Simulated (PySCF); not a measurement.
Gas-phase reaction: 2 N₂ + 2 C₄H₆ (cyclic) = 4 HNC + C₄H₈ (1-butene)

Method: PySCF energies plus ideal-gas RRHO corrections (1 bar). The comparison is the NASA 1993 polynomial table, which mixes measured and estimated data. † marks an energy on the PBE0/def2-TZVP geometry and frequencies. All species are closed-shell singlets. The table's entry may be an old estimate for C₄H₆ (cyclic), HNC (not checked at source).

PBE0/def2-SVP† gives ΔH°(298 K) = 513.4 kJ.

Problem. What does ωB97M-V/def2-TZVP† give, and where does the table lie?

Solution. ωB97M-V/def2-TZVP†: 424.0 kJ. Table: 463.6 kJ.
